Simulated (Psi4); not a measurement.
# CH3NSi (Si(CN)H3): r2SCANh/aug-pcseg-0 (density fitting), part 2 of 2

Psi4 1.11. The steps go on from the part before.

## Step 3: The distorted shape

job.json

```json
{
 "schema_name": "qcschema_input",
 "schema_version": 1,
 "molecule": {
  "schema_name": "qcschema_molecule",
  "schema_version": 2,
  "symbols": ["Si", "C", "N", "H", "H", "H"],
  "geometry": [0.25708212, -0.44850004, -0.99891868, 0.28200761, -0.47701601, 2.52645989, 0.31318809, -0.49840771, 4.69032859, 2.90443724, -0.42742959, -1.78718014, -1.35260927, 2.30302813, -1.89719054, -1.06285378, -2.74434721, -1.78500695],
  "molecular_charge": 0,
  "molecular_multiplicity": 1,
  "fix_com": true,
  "fix_orientation": true
 },
 "driver": "energy",
 "model": {
  "method": "r2scanh",
  "basis": "aug-pcseg-0"
 },
 "keywords": {
  "scf_type": "df",
  "scf_properties": ["QUADRUPOLE", "LOWDIN_CHARGES", "MBIS_CHARGES", "MULLIKEN_CHARGES", "NO_OCCUPATIONS"]
 }
}
```

Launch:

```
psi4 --qcschema job.json -n 1 --memory 1600MB
```

stdout:

```text
Psi4 1.11 release

   => Loading Basis Set <=

    Name: AUG-PCSEG-0
    Role: ORBITAL
    Keyword: BASIS

         ---------------------------------------------------------
                                   SCF
                              RKS Reference
                        1 Threads,   1525 MiB Core
         ---------------------------------------------------------

  ==> Geometry <==

    Molecular point group: c1
    Full point group: C1

    Geometry (in Bohr), charge = 0, multiplicity = 1:

       Center              X                  Y                   Z               Mass
    ------------   -----------------  -----------------  -----------------  -----------------
         SI           0.257082120000    -0.448500040000    -0.998918680000    27.976926534650
         C            0.282007610000    -0.477016010000     2.526459890000    12.000000000000
         N            0.313188090000    -0.498407710000     4.690328590000    14.003074004430
         H            2.904437240000    -0.427429590000    -1.787180140000     1.007825032230
         H           -1.352609270000     2.303028130000    -1.897190540000     1.007825032230
         H           -1.062853780000    -2.744347210000    -1.785006950000     1.007825032230

  Running in c1 symmetry.

  Rotational constants: A =      1.64129  B =      0.13769  C =      0.13301 [cm^-1]
  Rotational constants: A =  49204.62639  B =   4127.93087  C =   3987.43367 [MHz]
  Nuclear repulsion =   81.861850200778349

  Charge       = 0
  Multiplicity = 1
  Electrons    = 30
  Nalpha       = 15
  Nbeta        = 15

  ==> Algorithm <==

  SCF Algorithm Type is DF.
  DIIS enabled.
  MOM disabled.
  Fractional occupation disabled.
  Guess Type is SAD.
  Energy threshold   = 1.00e-06
  Density threshold  = 1.00e-06
  Integral threshold = 1.00e-12

  ==> Primary Basis <==

  Basis Set: AUG-PCSEG-0
    Blend: AUG-PCSEG-0
    Number of shells: 32
    Number of basis functions: 52
    Number of Cartesian functions: 52
    Spherical Harmonics?: true
    Max angular momentum: 1

  ==> DFT Potential <==

   => LibXC <=

    Version 7.1.2

   => Composite Functional: R2SCANH <=

    R2SCANh Hyb-GGA Exchange-Correlation Functional

    Deriv               =              1
    GGA                 =           TRUE
    Meta                =           TRUE

    Exchange Hybrid     =           TRUE
    MP2 Hybrid          =          FALSE

   => Exchange Functionals <=

    0.9000   Re-regularized SCAN exchange by Furness et al

   => Exact (HF) Exchange <=

    0.1000               HF

   => Correlation Functionals <=

    1.0000   Re-regularized SCAN correlation by Furness et al

   => LibXC Density Thresholds  <==

    XC_HYB_MGGA_XC_R2SCANH:  1.00E-15

   => Molecular Quadrature <=

    Radial Scheme          =       TREUTLER
    Pruning Scheme         =           NONE
    Nuclear Scheme         =       TREUTLER

    Blocking Scheme        =         OCTREE
    BS radius alpha        =              1
    Pruning alpha          =              1
    Radial Points          =             75
    Spherical Points       =            302
    Total Points           =         131816
    Total Blocks           =           1054
    Max Points             =            256
    Max Functions          =             52
    Weights Tolerance      =       1.00E-15

   => Loading Basis Set <=

    Name: (AUG-PCSEG-0 AUX)
    Role: JKFIT
    Keyword: DF_BASIS_SCF

  ==> Integral Setup <==

  DFHelper Memory: AOs need 0.008 GiB; user supplied 0.683 GiB.
  SCF_SUBTYPE=INCORE selected. In-core MEM_DF algorithm will be used.
  Using in-core AOs.

  ==> MemDFJK: Density-Fitted J/K Matrices <==

    J tasked:                   Yes
    K tasked:                   Yes
    wK tasked:                   No
    Memory [MiB]:               699
    Algorithm:                 Core
    Schwarz Cutoff:           1E-12
    Mask sparsity (%):       0.8876
    Fitting Condition:        1E-10

   => Auxiliary Basis Set <=

  Basis Set: (AUG-PCSEG-0 AUX)
    Blend: DEF2-UNIVERSAL-JKFIT
    Number of shells: 106
    Number of basis functions: 334
    Number of Cartesian functions: 397
    Spherical Harmonics?: true
    Max angular momentum: 4

  Cached 100.0% of DFT collocation blocks in 0.435 [GiB].

  Minimum eigenvalue in the overlap matrix is 2.6568411760E-04.
  Reciprocal condition number of the overlap matrix is 3.4875435457E-05.
    Using symmetric orthogonalization.

  ==> Pre-Iterations <==

  SCF Guess: Superposition of Atomic Densities via on-the-fly atomic UHF (no occupation information).

   -------------------------
    Irrep   Nso     Nmo
   -------------------------
     A         52      52
   -------------------------
    Total      52      52
   -------------------------

  ==> Iterations <==

                           Total Energy        Delta E     RMS |[F,P]|

   @DF-RKS iter SAD:  -382.78640461278508   -3.82786e+02   0.00000e+00
   @DF-RKS iter   1:  -383.25518799913380   -4.68783e-01   1.00969e-02 ADIIS/DIIS
   @DF-RKS iter   2:  -383.11626151867802    1.38926e-01   1.38112e-02 ADIIS/DIIS
   @DF-RKS iter   3:  -383.35684146972096   -2.40580e-01   5.82691e-03 ADIIS/DIIS
   @DF-RKS iter   4:  -383.39952787532769   -4.26864e-02   1.01924e-03 ADIIS/DIIS
   @DF-RKS iter   5:  -383.40097696827200   -1.44909e-03   1.38277e-04 ADIIS/DIIS
   @DF-RKS iter   6:  -383.40100673489513   -2.97666e-05   3.87862e-05 DIIS
   @DF-RKS iter   7:  -383.40100903266688   -2.29777e-06   5.83741e-06 DIIS
   @DF-RKS iter   8:  -383.40100909581207   -6.31452e-08   1.01628e-06 DIIS
   @DF-RKS iter   9:  -383.40100909877020   -2.95813e-09   9.16008e-08 DIIS
  Energy and wave function converged.

  ==> Post-Iterations <==

   Electrons on quadrature grid:
      Ntotal   =   30.0000025724 ; deviation = 2.572e-06

    Orbital Energies [Eh]
    ---------------------

    Doubly Occupied:

       1A    -66.166622     2A    -14.346809     3A    -10.220780
       4A     -5.301533     5A     -3.706022     6A     -3.704339
       7A     -3.703838     8A     -0.957834     9A     -0.621794
      10A     -0.466340    11A     -0.411633    12A     -0.392215
      13A     -0.363373    14A     -0.359837    15A     -0.348563

    Virtual:

      16A     -0.052841    17A     -0.030014    18A     -0.015959
      19A      0.005145    20A      0.048713    21A      0.050607
      22A      0.056925    23A      0.072702    24A      0.078183
      25A      0.107612    26A      0.129597    27A      0.131799
      28A      0.131995    29A      0.151831    30A      0.162643
      31A      0.165062    32A      0.179089    33A      0.260868
      34A      0.282122    35A      0.282177    36A      0.338781
      37A      0.453153    38A      0.488297    39A      0.653784
      40A      0.714130    41A      0.802009    42A      0.806044
      43A      0.848481    44A      0.859973    45A      0.923154
      46A      0.925320    47A      0.970362    48A      1.134640
      49A      1.233901    50A      1.394280    51A      1.394399
      52A      1.683734

    Final Occupation by Irrep:
              A
    DOCC [    15 ]
    NA   [    15 ]
    NB   [    15 ]

  @DF-RKS Final Energy:  -383.40100909877020

   => Energetics <=

    Nuclear Repulsion Energy =             81.8618502007783491
    One-Electron Energy =                -688.6404165680639835
    Two-Electron Energy =                 254.0705283202891849
    DFT Exchange-Correlation Energy =     -30.6929710517738030
    Empirical Dispersion Energy =           0.0000000000000000
    VV10 Nonlocal Energy =                  0.0000000000000000
    Total Energy =                       -383.4010090987702029

Computation Completed

Properties will be evaluated at   0.000000,   0.000000,   0.000000 [a0]

Properties computed using the SCF density matrix

 Multipole Moments:

 ------------------------------------------------------------------------------------
     Multipole            Electronic (a.u.)      Nuclear  (a.u.)        Total (a.u.)
 ------------------------------------------------------------------------------------

 L = 1.  Multiply by 2.5417464519 to convert [e a0] to [Debye]
 Dipole X            :         -7.9406861            7.9724862            0.0318000
 Dipole Y            :         13.4322902          -13.4986993           -0.0664091
 Dipole Z            :        -30.0783291           28.5368203           -1.5415088
 Magnitude           :                                                    1.5432663

 L = 2.  Multiply by 1.3450342976 to convert [e a0^2] to [Debye ang]
 Quadrupole XX       :        -33.5483811           13.4840199          -20.0643611
 Quadrupole XY       :          4.9292493           -4.9537190           -0.0244697
 Quadrupole XZ       :        -10.8140852           10.2349194           -0.5791659
 Quadrupole YY       :        -38.9661445           18.9383456          -20.0277989
 Quadrupole YZ       :         16.9541229          -16.0293421            0.9247808
 Quadrupole ZZ       :       -243.7372428          216.2416074          -27.4956354
 Traceless XX        :         71.8688751          -69.4039711            2.4649040
 Traceless YY        :         66.4511116          -63.9496454            2.5014662
 Traceless ZZ        :       -138.3199867          133.3536165           -4.9663702

 ------------------------------------------------------------------------------------
  Mulliken Charges: (a.u.)
   Center  Symbol    Alpha    Beta     Spin     Total
       1    SI     6.71682  6.71682  0.00000  0.56636
       2     C     3.06875  3.06875  0.00000 -0.13750
       3     N     3.70448  3.70448  0.00000 -0.40896
       4     H     0.49826  0.49826  0.00000  0.00347
       5     H     0.51328  0.51328  0.00000 -0.02655
       6     H     0.49841  0.49841  0.00000  0.00319

   Total alpha = 15.00000, Total beta = 15.00000, Total charge = -0.00000

  Lowdin Charges: (a.u.)
   Center  Symbol    Alpha    Beta     Spin     Total
       1    SI     6.67727  6.67727  0.00000  0.64546
       2     C     3.18952  3.18952  0.00000 -0.37904
       3     N     3.57692  3.57692  0.00000 -0.15383
       4     H     0.52290  0.52290  0.00000 -0.04581
       5     H     0.51045  0.51045  0.00000 -0.02089
       6     H     0.52294  0.52294  0.00000 -0.04589

  Total alpha = 15.00000, Total beta = 15.00000, Total charge = -0.00000
  ==> Computing MBIS Charges <==

  Electron Count from Grid (Expected Number): 30.00000 (30.00000)
  Difference:  0.00000

  MBIS Charges: (a.u.)
   Center  Symbol  Z      Pop.       Charge
      1      SI   14   13.237422    0.762578
      2       C    6    6.100898   -0.100898
      3       N    7    7.261573   -0.261573
      4       H    1    1.135072   -0.135072
      5       H    1    1.129867   -0.129867
      6       H    1    1.135171   -0.135171

  MBIS Dipoles: [e a0]
   Center  Symbol  Z        X           Y           Z
      1      SI   14    0.039245   -0.066677    0.025032
      2       C    6    0.003888   -0.005034    0.148838
      3       N    7   -0.002811    0.003135   -0.138424
      4       H    1    0.086034   -0.003273   -0.018315
      5       H    1   -0.067819    0.115911   -0.025706
      6       H    1   -0.039437   -0.076537   -0.018448

  MBIS Quadrupoles: [e a0^2]
   Center  Symbol  Z      XX        XY        XZ        YY        YZ        ZZ
      1      SI   14   -7.9135    0.0303   -0.0255   -7.9479    0.0450   -7.8473
      2       C    6   -4.3367    0.0072   -0.0143   -4.3448    0.0189   -4.7871
      3       N    7   -4.3577   -0.0007   -0.0071   -4.3567    0.0056   -4.8294
      4       H    1   -0.8283    0.0044   -0.0019   -0.8791    0.0017   -0.8399
      5       H    1   -1.0395   -0.0288    0.0017   -1.0071   -0.0028   -1.0172
      6       H    1   -0.8633    0.0240   -0.0005   -0.8445    0.0025   -0.8401

  MBIS Octupoles: [e a0^3]
   Center  Symbol  Z      XXX       XXY       XXZ       XYY       XYZ       XZZ       YYY       YYZ       YZZ       ZZZ
      1      SI   14    0.2628   -0.2002    0.4167    0.2052    0.0080    0.1204   -0.5951    0.4067   -0.2083   -1.1684
      2       C    6    0.0010   -0.0136    0.1999    0.0347   -0.0123    0.0153   -0.0391    0.2137   -0.0270    0.3758
      3       N    7   -0.0054    0.0039   -0.0276   -0.0020   -0.0012   -0.0014    0.0117   -0.0263    0.0014   -0.1509
      4       H    1    0.1807   -0.0061    0.0017    0.0919   -0.0016    0.0689   -0.0170    0.0009   -0.0047   -0.0486
      5       H    1   -0.2308    0.1099   -0.0060   -0.0279   -0.0028   -0.0677    0.3323   -0.0030    0.1156   -0.0643
      6       H    1   -0.1091   -0.0626   -0.0004   -0.0047   -0.0005   -0.0298   -0.1862    0.0027   -0.0623   -0.0491

  MBIS Radial Moments:
   Center  Symbol  Z      [a0^2]      [a0^3]      [a0^4]
      1      SI   14   23.708723   68.866574   247.834134
      2       C    6   13.468607   32.457504   93.484514
      3       N    7   13.543842   29.290948   75.385182
      4       H    1    2.547200    5.369385   13.426639
      5       H    1    3.063797    7.051210   19.126354
      6       H    1    2.547949    5.371581   13.433537

  MBIS Valence Widths: [a0]
   Center  Symbol  Z     Width
      1      SI   14    0.676861
      2       C    6    0.506963
      3       N    7    0.452305
      4       H    1    0.437274
      5       H    1    0.481137
      6       H    1    0.437315

  MBIS Valence Charges: (a.u.)
   Center  Symbol  Z     Charge
      1      SI   14   -4.005102
      2       C    6   -4.439191
      3       N    7   -5.602735
      4       H    1   -1.135072
      5       H    1   -1.129867
      6       H    1   -1.135171
  Natural Orbital Occupations:

  Total Occupations:
  HONO-2 :   13  A    2.000
  HONO-1 :   14  A    2.000
  HONO-0 :   15  A    2.000
  LUNO+0 :   16  A    0.000
  LUNO+1 :   17  A    0.000
  LUNO+2 :   18  A    0.000
  LUNO+3 :   19  A    0.000

	total time  =          6 seconds =       0.10 minutes

    Psi4 run time: 0:00:06.94
```

The result, in JSON:

```text
{
 "driver": "energy",
 "model": {
  "method": "r2scanh",
  "basis": "aug-pcseg-0"
 },
 "success": true,
 "return_result": -383.4010090987702,
 "properties": {
  "calcinfo_nbasis": 52,
  "calcinfo_nmo": 52,
  "calcinfo_nalpha": 15,
  "calcinfo_nbeta": 15,
  "calcinfo_natom": 6,
  "nuclear_repulsion_energy": 81.86185020077835,
  "return_energy": -383.4010090987702,
  "scf_one_electron_energy": -688.640416568064,
  "scf_two_electron_energy": 254.07052832028918,
  "scf_xc_energy": -30.692971051773803,
  "scf_dipole_moment": [0.03180001642725294, -0.06640907304768362, -1.5415088029833406],
  "scf_total_energy": -383.4010090987702,
  "scf_iterations": 9
 }
}
```

Run time: 8.1 s. Hardware: 1 thread of INTEL XEON PLATINUM 8581C at 2.10GHz (Emerald Rapids), shared host; peak memory 0.66 GiB.

Atomic charges (e):

```csv
atom,Löwdin,MBIS,Mulliken
Si1,+0.645,+0.763,+0.566
C2,-0.379,-0.101,-0.138
N3,-0.154,-0.262,-0.409
H4,-0.046,-0.135,+0.003
H5,-0.021,-0.130,-0.027
H6,-0.046,-0.135,+0.003
```

## Step 4: Summary of results

This closing draws on all 2 parts.

Level: r2SCANh/aug-pcseg-0 (density fitting).

| quantity | value |
| --- | --- |
| first shape: total energy | -383.41620 Eh |
| first shape: dipole moment | 4.06 D |
| first shape: HOMO energy | -9.72 eV |
| first shape: LUMO energy | -0.76 eV |
| first shape: HOMO–LUMO gap | 8.96 eV |
| distorted shape: total energy | -383.40101 Eh |
| distorted shape: dipole moment | 3.92 D |
| distorted shape: HOMO energy | -9.48 eV |
| distorted shape: LUMO energy | -1.44 eV |
| distorted shape: HOMO–LUMO gap | 8.05 eV |
| energy change with the Si1–H5 bond stretched from 1.461 to 1.753 Å | 0.413 eV |

In words: With the Si1–H5 bond stretched from 1.461 to 1.753 Å the energy rises by 0.41 eV (9.5 kcal/mol). The first shape isn't relaxed at this level, so the change isn't measured from a minimum.
